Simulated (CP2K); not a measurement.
# DFTB3-DIAG-D3(BJ) run of C2HNO2 (SMILES N#COC=O)

Aim: the vertical singlet–triplet gap of C2HNO2 at DFTB3-DIAG-D3(BJ), from 2 runs. 

The results are computed with CP2K 2026.2.

2 further runs of the same task are left out: 1 that didn't finish, 1 set aside as unsound or not needed.

## (1) The molecule

C2HNO2 has 6 atoms, charge 0, and is taken as a singlet. As SMILES, `N#COC=O`. The coordinates come from a PBE0-D4/def2-TZVP relaxation. This is one conformer, not always the lowest.

Bond lengths: N1–C2 1.151 Å, C2–O3 1.297 Å, O3–C4 1.398 Å, C4–O5 1.175 Å, C4–H6 1.094 Å. Angles: N1–C2–O3 176.6°, C2–O3–C4 117.2°, O3–C4–O5 124.4°, O3–C4–H6 106.8°, O5–C4–H6 128.9°.

## (2) The energy at DFTB3-DIAG-D3(BJ)

File molecule.xyz:

```xyz
6

N      1.545600    -1.763300     0.432200
C      0.730800    -0.958500     0.543500
O     -0.194500    -0.071300     0.743900
C     -0.574200     0.714000    -0.348400
O     -0.111800     0.620700    -1.424900
H     -1.353800     1.394500     0.007500
```

File qs.inp:

```
&FORCE_EVAL
   METHOD Quickstep
   &DFT
      &QS
         METHOD DFTB
         EPS_DEFAULT 1.0E-10
         &DFTB
            SELF_CONSISTENT T
            DIAGONAL_DFTB3 T
            HB_SR_GAMMA T
            DISPERSION T
            &PARAMETER
               PARAM_FILE_PATH DFTB/scc
               PARAM_FILE_NAME scc_parameter
               UFF_FORCE_FIELD uff_table
               DISPERSION_TYPE D3(BJ)
               DISPERSION_PARAMETER_FILE dftd3.dat
               D3BJ_SCALING 1.0 0.5719 0.5883 3.6017
            &END PARAMETER
         &END DFTB
      &END QS
      &POISSON
         PERIODIC NONE
         POISSON_SOLVER ANALYTIC
      &END POISSON
      &SCF
         SCF_GUESS ATOMIC
         EPS_SCF 1.0E-07
         MAX_SCF 40
         &OT
            MINIMIZER DIIS
            PRECONDITIONER FULL_ALL
         &END OT
         &OUTER_SCF
            EPS_SCF 1.0E-07
            MAX_SCF 8
         &END OUTER_SCF
      &END SCF
      &PRINT
         &MOMENTS
            PERIODIC F
            REFERENCE COM
            MAX_MOMENT 1
         &END MOMENTS
         &MO_CUBES
            NLUMO 1
            NHOMO -1
            WRITE_CUBE F
         &END MO_CUBES
         &HIRSHFELD OFF
         &END HIRSHFELD
      &END PRINT
   &END DFT
   &SUBSYS
      &CELL
         ABC 14.9 15.2 14.2
         PERIODIC NONE
      &END CELL
      &TOPOLOGY
         COORD_FILE_NAME molecule.xyz
         COORD_FILE_FORMAT XYZ
         &CENTER_COORDINATES
         &END CENTER_COORDINATES
      &END TOPOLOGY
      &KIND N
         DFTB3_PARAM -0.1535
      &END KIND
      &KIND C
         DFTB3_PARAM -0.1492
      &END KIND
      &KIND O
         DFTB3_PARAM -0.1575
      &END KIND
      &KIND H
         DFTB3_PARAM -0.1857
      &END KIND
   &END SUBSYS
&END FORCE_EVAL
&GLOBAL
   PROJECT_NAME qs
   RUN_TYPE ENERGY
   PRINT_LEVEL MEDIUM
&END GLOBAL
```

Started as:

```bash
OMP_NUM_THREADS=1 cp2k.psmp qs.inp > qs.out
```

Standard output:

```text
CP2K| version string:                                       CP2K version 2026.2
[...]
 GLOBAL| Method name                                                        CP2K
[...]
 GLOBAL| Run type                                                         ENERGY
[...]
 *** WARNING in qs_kind_types.F:2297 :: Information provided in the input ***
 *** file regarding BASIS for KIND <N> will be ignored!                   ***
 *** WARNING in qs_kind_types.F:2297 :: Information provided in the input ***
 *** file regarding BASIS for KIND <C> will be ignored!                   ***
 *** WARNING in qs_kind_types.F:2297 :: Information provided in the input ***
 *** file regarding BASIS for KIND <O> will be ignored!                   ***
 *** WARNING in qs_kind_types.F:2297 :: Information provided in the input ***
 *** file regarding BASIS for KIND <H> will be ignored!                   ***
[...]
                             - Atoms:                                          6
[...]
                             - Spherical basis functions:                     21
[...]
 Number of electrons:                                                         26
[...]
     1 OT DIIS     0.15E+00    0.0     0.28140359       -10.9625099294 -1.10E+01
[...]
    31 OT DIIS     0.15E+00    0.0     0.00000005       -12.7826362833 -8.17E-14
  *** SCF run converged in    31 steps ***
[...]
 TB_DIPOLE| Moment [Debye]         -2.21423757       1.92674169       1.02815619
 TB_DIPOLE| Derivative [a.u.]       0.00000000       0.00000000       0.00000000
 *** WARNING in qs_scf_post_tb.F:608 :: Printing of MO cube files not ***
 *** implemented for TB methods.                                      ***
 ENERGY| Total FORCE_EVAL ( QS ) energy [hartree]            -12.782636283323844
[...]
```

Wall time 1.1 s (1 thread of Intel Xeon 6975P-C (Granite Rapids), shared host); peak memory 0.19 GiB.

## (3) The triplet at the same level

molecule.xyz is that of step 2.

File run.inp:

```
&GLOBAL
 PROJECT_NAME run
 RUN_TYPE ENERGY
 PRINT_LEVEL MEDIUM
&END GLOBAL

&FORCE_EVAL
 METHOD QS
 &DFT
  MULTIPLICITY 3
  UKS T
  &QS
   METHOD DFTB
   EPS_DEFAULT 1.0E-10
   &DFTB
    SELF_CONSISTENT T
    DIAGONAL_DFTB3 T
    HB_SR_GAMMA T
    DISPERSION T
    &PARAMETER
     PARAM_FILE_PATH DFTB/scc
     PARAM_FILE_NAME scc_parameter
     UFF_FORCE_FIELD uff_table
     DISPERSION_TYPE D3(BJ)
     DISPERSION_PARAMETER_FILE dftd3.dat
     D3BJ_SCALING 1.0 0.5719 0.5883 3.6017
    &END PARAMETER
   &END DFTB
  &END QS
  &POISSON
   PERIODIC NONE
   POISSON_SOLVER ANALYTIC
  &END POISSON
  &SCF
   SCF_GUESS ATOMIC
   EPS_SCF 1.0E-07
   MAX_SCF 30
   &OT
    MINIMIZER DIIS
    PRECONDITIONER FULL_ALL
   &END OT
   &OUTER_SCF
    EPS_SCF 1.0E-07
    MAX_SCF 10
   &END OUTER_SCF
  &END SCF
  &PRINT
   &MOMENTS
    PERIODIC F
    REFERENCE COM
    MAX_MOMENT 1
   &END MOMENTS
   &MO_CUBES
    NLUMO 1
    NHOMO -1
    WRITE_CUBE F
   &END MO_CUBES
   &HIRSHFELD OFF
   &END HIRSHFELD
  &END PRINT
 &END DFT
 &SUBSYS
  &CELL
   ABC 14.9 15.2 14.2
   PERIODIC NONE
  &END CELL
  &TOPOLOGY
   COORD_FILE_NAME molecule.xyz
   COORD_FILE_FORMAT XYZ
   &CENTER_COORDINATES
   &END CENTER_COORDINATES
  &END TOPOLOGY
  &KIND N
   DFTB3_PARAM -0.1535
  &END KIND
  &KIND C
   DFTB3_PARAM -0.1492
  &END KIND
  &KIND O
   DFTB3_PARAM -0.1575
  &END KIND
  &KIND H
   DFTB3_PARAM -0.1857
  &END KIND
 &END SUBSYS
&END FORCE_EVAL
```

Started as:

```bash
OMP_NUM_THREADS=1 cp2k.psmp -i run.inp -o run.out
```

Standard output:

```text
CP2K| version string:                                       CP2K version 2026.2
[...]
 GLOBAL| Method name                                                        CP2K
[...]
 GLOBAL| Run type                                                         ENERGY
[...]
 *** WARNING in qs_kind_types.F:2297 :: Information provided in the input ***
 *** file regarding BASIS for KIND <N> will be ignored!                   ***
 *** WARNING in qs_kind_types.F:2297 :: Information provided in the input ***
 *** file regarding BASIS for KIND <C> will be ignored!                   ***
 *** WARNING in qs_kind_types.F:2297 :: Information provided in the input ***
 *** file regarding BASIS for KIND <O> will be ignored!                   ***
 *** WARNING in qs_kind_types.F:2297 :: Information provided in the input ***
 *** file regarding BASIS for KIND <H> will be ignored!                   ***
[...]
                             - Atoms:                                          6
[...]
                             - Spherical basis functions:                     21
[...]
 Number of electrons:                                                         14
[...]
     1 OT DIIS     0.15E+00    0.0     0.15214871       -10.5175200723 -1.05E+01
[...]
    13 OT DIIS     0.15E+00    0.0     0.00000008       -12.5682228893 -5.43E-12
  *** SCF run converged in    13 steps ***
[...]
 TB_DIPOLE| Moment [Debye]         -2.08048653       1.90660526       0.69763014
 TB_DIPOLE| Derivative [a.u.]       0.00000000       0.00000000       0.00000000
 *** WARNING in qs_scf_post_tb.F:608 :: Printing of MO cube files not ***
 *** implemented for TB methods.                                      ***
 ENERGY| Total FORCE_EVAL ( QS ) energy [hartree]            -12.568222889275583
[...]
```

It took 1.3 s on 1 thread of Intel Xeon 6975P-C (Granite Rapids), shared host; peak memory 0.19 GiB.

## (4) Outcome

At DFTB3-DIAG-D3(BJ):

| quantity | value |
| --- | --- |
| singlet: total energy | -12.78264 Eh |
| singlet: dipole moment (from atomic charges alone) | 3.11 D |
| singlet: dispersion energy | -9.96 kJ/mol |
| triplet: total energy | -12.56822 Eh |
| triplet: dipole moment (from atomic charges alone) | 2.91 D |
| triplet: dispersion energy | -9.96 kJ/mol |
| vertical energy of the triplet above the singlet | 5.834 eV |

**Reading.** The method runs without spin polarisation, so open shells lack the exchange term that lowers high spin: such gaps come out too high and can have the wrong sign. At this shape the triplet lies 5.83 eV (563 kJ/mol) above the singlet. The dipole (singlet) comes from point charges on the atoms alone, without atomic dipoles, so it is partial. The dipole (triplet) comes from point charges on the atoms alone, without atomic dipoles, so it is partial.
